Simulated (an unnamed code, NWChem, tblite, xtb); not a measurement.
A ladder of methods for CH4ClSi (SMILES C[SiH]Cl)

CH4ClSi: 7 atoms, total charge 0, spin state doublet. SMILES: `C[SiH]Cl`. Geometry: relaxed at PBE0-D4/def2-TZVP.

Each level gives the dipole moment (D). The values are calculated.

```csv
level,kind,program,value (D),CPU time
GFN2-xTB,semi-empirical,tblite,1.92,-
GFN0-xTB,semi-empirical,xtb,1.99,-
GFN1-xTB,semi-empirical,xtb,2.12,-
UHF/STO-3G,Hartree–Fock,NWChem,3.29,-
UHF/3-21G,Hartree–Fock,NWChem,3.28,-
UB97/def2-SV(P),global hybrid,unnamed code,1.76,4.8 s
UB3LYP/6-31G* (Cartesian functions),global hybrid,NWChem,2.18,-
UB97/def2-SVP,global hybrid,unnamed code,1.78,5 s
UB97/def2-TZVP,global hybrid,unnamed code,1.80,8.5 s
UCAM-B3LYP/6-31G** (spherical functions),range-separated hybrid,NWChem,2.25,-
```

The values span 1.76 to 3.29 D. Sets without polarisation functions give poor dipoles. CPU times are rough (shared hosts, several kinds of processor): they show what a rung costs within a factor of a few.

Hardware used for the timed runs behind this: one thread of Intel Xeon 6975P-C (Granite Rapids). The machines were shared with other jobs. The unnamed code was a development build.
